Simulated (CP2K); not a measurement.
# One shape, several levels: triplet SiNH4F

Wanted: a comparison of 3 runs (UB3LYP/6-31G*, PM3, GFN1-xTB) of triplet SiNH4F. 

Program for the calculation: CP2K 2026.2.

4 further runs of the same task are left out: 2 that didn't finish, 2 set aside as unsound or not needed.

**1. The system as given**

SiNH4F has 7 atoms, charge 0, and is taken as a triplet. SMILES of the parent species: `N[SiH2]F`. The coordinates come from a PBE0-D4/def2-TZVP relaxation. This is one conformer, not always the lowest. That shape belongs to the parent species and isn't relaxed for this state.

Bond lengths: N1–Si2 1.696 Å, Si2–F3 1.605 Å, N1–H4 1.006 Å, N1–H5 1.006 Å, Si2–H6 1.479 Å, Si2–H7 1.479 Å. Angles: N1–Si2–F3 114.6°, N1–Si2–H6 108.3°, N1–Si2–H7 108.3°, F3–Si2–H6 105.8°, F3–Si2–H7 105.8°, Si2–N1–H4 122.0°, Si2–N1–H5 122.0°, H6–Si2–H7 114.0°, H4–N1–H5 111.8°.

**2. The energy at UB3LYP/6-31G(d) (spherical functions) (run 1)**

The input, molecule.inp:

```
&FORCE_EVAL
 METHOD Quickstep
 &DFT
  BASIS_SET_FILE_NAME ./6_31gs.basis
  POTENTIAL_FILE_NAME POTENTIAL
  MULTIPLICITY 3
  LSD T
  &QS
   METHOD GAPW
   EPS_DEFAULT 1.0E-10
  &END QS
  # plane-wave cutoff in Ry
  &MGRID
   CUTOFF 280
   REL_CUTOFF 50
   NGRIDS 4
  &END MGRID
  # isolated system
  &POISSON
   PERIODIC NONE
   POISSON_SOLVER MULTIPOLE
  &END POISSON
  # self-consistent field
  &SCF
   SCF_GUESS ATOMIC
   EPS_SCF 1.0E-06
   MAX_SCF 50
   &OT
    MINIMIZER DIIS
    PRECONDITIONER FULL_ALL
   &END OT
   &OUTER_SCF
    EPS_SCF 1.0E-06
    MAX_SCF 5
   &END OUTER_SCF
  &END SCF
  &XC
   &XC_FUNCTIONAL
    &HYB_GGA_XC_B3LYP
    &END HYB_GGA_XC_B3LYP
   &END XC_FUNCTIONAL
   # exact exchange
   &HF
    FRACTION 0.2
    &SCREENING
     EPS_SCHWARZ 1.0E-10
    &END SCREENING
    &MEMORY
     MAX_MEMORY 1050
    &END MEMORY
   &END HF
  &END XC
  # extra output
  &PRINT
   &MOMENTS
    PERIODIC F
    REFERENCE COM
    MAX_MOMENT 1
   &END MOMENTS
   &MO_CUBES
    NLUMO 5
    NHOMO -1
    WRITE_CUBE F
   &END MO_CUBES
   &LOWDIN ON
   &END LOWDIN
   &HIRSHFELD OFF
   &END HIRSHFELD
  &END PRINT
 &END DFT
 &SUBSYS
  # box in angstrom
  &CELL
   ABC 10.5 9.3 10.2
   PERIODIC NONE
  &END CELL
  &COORD
   UNIT bohr
   N     -1.4390264     0.6406172    -1.1814568
   Si     1.0036335    -0.2186413     0.7056237
   F      0.9733979    -3.1254180     1.5680947
   H     -1.4864586     0.1986102    -3.0303648
   H     -3.1788973     0.9703744    -0.4883052
   H      0.8615261     1.2778328     3.0626791
   H      3.3814759     0.1285014    -0.7224423
  &END COORD
  &TOPOLOGY
   &CENTER_COORDINATES
   &END CENTER_COORDINATES
  &END TOPOLOGY
  &KIND N
   BASIS_SET 6-31Gs
   POTENTIAL ALL
   LEBEDEV_GRID 194
   RADIAL_GRID 100
  &END KIND
  &KIND Si
   BASIS_SET 6-31Gs
   POTENTIAL ALL
   LEBEDEV_GRID 194
   RADIAL_GRID 100
  &END KIND
  &KIND F
   BASIS_SET 6-31Gs
   POTENTIAL ALL
   LEBEDEV_GRID 194
   RADIAL_GRID 100
  &END KIND
  &KIND H
   BASIS_SET 6-31Gs
   POTENTIAL ALL
   LEBEDEV_GRID 194
   RADIAL_GRID 100
  &END KIND
 &END SUBSYS
&END FORCE_EVAL

&GLOBAL
 PROJECT_NAME molecule
 RUN_TYPE ENERGY
 PRINT_LEVEL MEDIUM
&END GLOBAL
```

Run with:

```console
$ OMP_NUM_THREADS=1 cp2k.psmp -i molecule.inp > molecule.out 2>&1
```

What it wrote:

```text
CP2K| version string:                                       CP2K version 2026.2
[...]
 GLOBAL| Method name                                                        CP2K
[...]
 GLOBAL| Run type                                                         ENERGY
[...]
 DFT| Spin unrestricted (spin-polarized) Kohn-Sham calculation               UKS
 DFT| Multiplicity                                                             3
[...]
 DFT| Charge                                                                   0
[...]
 FUNCTIONAL| HYB_GGA_XC_B3LYP:
[...]
 QS| Method:                                                                GAPW
[...]
 QS| Density cutoff [a.u.]:                                                140.0
[...]
 QS| Relative density cutoff [a.u.]:                                        25.0
[...]
                             - Atoms:                                          7
[...]
                             - Spherical basis functions:                     54
[...]
 Number of electrons:                                                         18
[...]
     1 OT DIIS     0.15E+00    4.9     0.33996649      -409.5232227729 -4.10E+02
[...]
    36 OT DIIS     0.15E+00    2.4     0.00000046      -446.3110795845 -9.23E-10
  *** SCF run converged in    36 steps ***
[...]
  Overlap energy of the core charge distribution:               0.00000060465321
  Self energy of the core charge distribution:               -283.66526950818792
  Core Hamiltonian energy:                                   -171.48713182648802
  Hartree energy:                                              72.47686921365222
  Exchange-correlation energy:                                -10.83316699667764
  Hartree-Fock Exchange energy:                                -7.70022796324033
[...]
                     Mulliken Population Analysis
 #  Atom  Element  Kind  Atomic population (alpha,beta) Net charge  Spin moment
       1     N        1         4.004541     3.179517    -0.184058     0.825023
       2     Si       2         7.088522     6.526924     0.384555     0.561598
       3     F        3         4.709510     4.656877    -0.366388     0.052633
       4     H        4         0.572324     0.281158     0.146518     0.291166
       5     H        4         0.571802     0.281181     0.147017     0.290621
       6     H        4         0.526603     0.537119    -0.063723    -0.010516
       7     H        4         0.526698     0.537223    -0.063921    -0.010525
 # Total charge and spin       18.000000    16.000000    -0.000000     2.000000
[...]
 HOMO - LUMO gap [eV] :    2.772091
 ENERGY| Total FORCE_EVAL ( QS ) energy [hartree]           -446.311079584524975
[...]
```

Run time: 3.6 min. Hardware: 1 thread of Arm Neoverse V1, shared host; peak memory 0.7 GiB.

**3. A single-point energy at PM3 (run 2)**

The input, molecule.xyz:

```xyz
7

N     -0.761500     0.339000    -0.625200
Si     0.531100    -0.115700     0.373400
F      0.515100    -1.653900     0.829800
H     -0.786600     0.105100    -1.603600
H     -1.682200     0.513500    -0.258400
H      0.455900     0.676200     1.620700
H      1.789400     0.068000    -0.382300
```

The input, molecule.inp:

```
&GLOBAL
    PROJECT molecule
    RUN_TYPE ENERGY
    PRINT_LEVEL MEDIUM
&END GLOBAL
&FORCE_EVAL
    METHOD Quickstep
    &DFT
        CHARGE 0
        MULTIPLICITY 3
        UNRESTRICTED_KOHN_SHAM T
        &QS
            METHOD PM3
            EPS_DEFAULT 1.0E-10
            &SE
                &COULOMB
                    CUTOFF [angstrom] 50
                    RC_RANGE [angstrom] 0
                &END COULOMB
                &EXCHANGE
                    CUTOFF [angstrom] 50
                    RC_RANGE [angstrom] 0
                &END EXCHANGE
            &END SE
        &END QS
        &POISSON
            PERIODIC NONE
            POISSON_SOLVER ANALYTIC
        &END POISSON
        &SCF
            SCF_GUESS ATOMIC
            EPS_SCF 1.0E-06
            MAX_SCF 150
            &DIAGONALIZATION
                ALGORITHM STANDARD
            &END DIAGONALIZATION
            &MIXING
                METHOD DIRECT_P_MIXING
                ALPHA 0.4
            &END MIXING
        &END SCF
        &PRINT
            &MOMENTS
                PERIODIC F
                REFERENCE COM
                MAX_MOMENT 1
            &END MOMENTS
            &MO ON
                ENERGIES T
                OCCUPATION_NUMBERS T
                NDIGITS 6
                &EACH
                    QS_SCF 0
                &END EACH
                ADD_LAST NUMERIC
            &END MO
            &HIRSHFELD OFF
            &END HIRSHFELD
        &END PRINT
    &END DFT
    &SUBSYS
        &CELL
            ABC [angstrom] 11.5 10.3 11.2
            PERIODIC NONE
        &END CELL
        &TOPOLOGY
            COORD_FILE_NAME molecule.xyz
            COORD_FILE_FORMAT XYZ
            &CENTER_COORDINATES
            &END CENTER_COORDINATES
        &END TOPOLOGY
    &END SUBSYS
&END FORCE_EVAL
```

Run with:

```console
$ OMP_NUM_THREADS=1 cp2k.psmp -i molecule.inp -o molecule.out
```

What it wrote:

```text
CP2K| version string:                                       CP2K version 2026.2
[...]
 GLOBAL| Method name                                                        CP2K
[...]
 GLOBAL| Run type                                                         ENERGY
[...]
                             - Atoms:                                          7
[...]
                             - Spherical basis functions:                     16
[...]
 Number of electrons:                                                         11
[...]
     1 P_Mix/Diag. 0.40E+00    0.0     0.54943420       -23.6569024731 -2.37E+01
[...]
    22 DIIS/Diag.  0.14E-06    0.0     0.00000090       -27.0666342269 -7.73E-12
  *** SCF run converged in    22 steps ***
  Core-core repulsion energy [eV]:                            845.06694023018804
  Core Hamiltonian energy [eV]:                             -1209.06458062444699
  Two-electron integral energy [eV]:                         -745.04586651849695
  Electronic energy [eV]:                                   -1581.58751388369546
  Total energy [eV]:                                         -736.52057365350731
  Atomic reference energy [eV]:                               734.66939416139428
  Heat of formation [kcal/mol]:                               -42.68921660556166
[...]
 SE_DIPOLE| Moment [Debye]          2.21508648      -1.65493511       1.97724951
 SE_DIPOLE| Derivative [a.u.]       0.00000000       0.00000000       0.00000000
 ENERGY| Total FORCE_EVAL ( QS ) energy [hartree]            -27.066634226912001
[...]
```

Wall time 0.28 s (1 thread of Arm Neoverse V1, shared host).

**4. A single-point energy at GFN1-xTB (run 3)**

The input, mol.inp:

```
&GLOBAL
  PROJECT mol
  RUN_TYPE ENERGY
  PRINT_LEVEL MEDIUM
&END

&FORCE_EVAL
  METHOD QS
  &DFT
    CHARGE 0
    MULTIPLICITY 3
    UNRESTRICTED_KOHN_SHAM T
    &QS
      METHOD XTB
      EPS_DEFAULT 1.0E-10
      &XTB
        GFN_TYPE 1
        CHECK_ATOMIC_CHARGES F
      &END
    &END
    &POISSON
      PERIODIC NONE
      POISSON_SOLVER ANALYTIC
    &END
    # self-consistent field
    &SCF
      SCF_GUESS ATOMIC
      EPS_SCF 1.0E-07
      MAX_SCF 40
      &OT ON
        MINIMIZER CG
        PRECONDITIONER FULL_SINGLE_INVERSE
      &END
      &OUTER_SCF
        EPS_SCF 1.0E-07
        MAX_SCF 10
      &END
    &END
    &PRINT
      &MOMENTS
        PERIODIC F
        REFERENCE COM
        MAX_MOMENT 1
      &END
      &MO_CUBES
        NLUMO 3
        NHOMO -1
        WRITE_CUBE F
      &END
      &HIRSHFELD OFF
      &END
    &END
  &END
  &SUBSYS
    # vacuum box
    &CELL
      ABC [angstrom] 11.5 10.3 11.2
      PERIODIC NONE
    &END
    &COORD
      N     -0.761500     0.339000    -0.625200
      Si     0.531100    -0.115700     0.373400
      F      0.515100    -1.653900     0.829800
      H     -0.786600     0.105100    -1.603600
      H     -1.682200     0.513500    -0.258400
      H      0.455900     0.676200     1.620700
      H      1.789400     0.068000    -0.382300
    &END
    &TOPOLOGY
      &CENTER_COORDINATES
      &END
    &END
  &END
&END
```

Run with:

```console
$ OMP_NUM_THREADS=1 cp2k.psmp mol.inp > mol.out
```

What it wrote:

```text
CP2K| version string:                                       CP2K version 2026.2
[...]
 GLOBAL| Method name                                                        CP2K
[...]
 GLOBAL| Run type                                                         ENERGY
[...]
                             - Atoms:                                          7
[...]
                             - Spherical basis functions:                     25
[...]
 Number of electrons:                                                         11
[...]
     1 OT CG       0.80E-01    0.0     0.04360142       -12.1091075619 -1.21E+01
[...]
    15 OT CG       0.15E+00    0.0     0.00000010       -12.1992020720 -9.68E-13
  *** SCF run converged in    15 steps ***
[...]
 TB_DIPOLE| Moment [Debye]         -0.52942047       1.71120350      -0.84892121
 TB_DIPOLE| Derivative [a.u.]       0.00000000       0.00000000       0.00000000
[...]
 ENERGY| Total FORCE_EVAL ( QS ) energy [hartree]            -12.199202071996458
[...]
```

It took 1.4 s on 1 thread of Arm Neoverse V1, shared host.

**5. Overview of the runs**

| run | level | scheme | iteration cap | energy (Eh) | dipole moment (D) | HOMO energy (eV) | wall time |
| --- | --- | --- | --- | --- | --- | --- | --- |
| 1 | UB3LYP/6-31G* (spherical functions) | GAPW | 50 | -446.311080 | 2.19 | -1.35 | 3.6 min |
| 2 | PM3 | – | 150 | -27.066634 | 3.40 | -6.39 | 0.28 s |
| 3 | GFN1-xTB | – | 40 | -12.199202 | 1.98 | -4.16 | 1.4 s |

**6. What came out**

| quantity | value |
| --- | --- |
| run 3: total energy | -12.19920 Eh |
| run 3: dipole moment (from atomic charges alone) | 1.98 D |
| run 3: HOMO energy (highest over α and β) | -4.16 eV |
| run 3: dispersion energy | -3.80 kJ/mol |

The dipole moment (its size) runs from 1.98 D (GFN1-xTB) to 3.40 D (PM3). Some of these are taken from atomic charges alone. Force-field and semi-empirical energies have zeros of their own, so their totals don't compare. All runs together took 3.6 min, the longest 3.6 min.
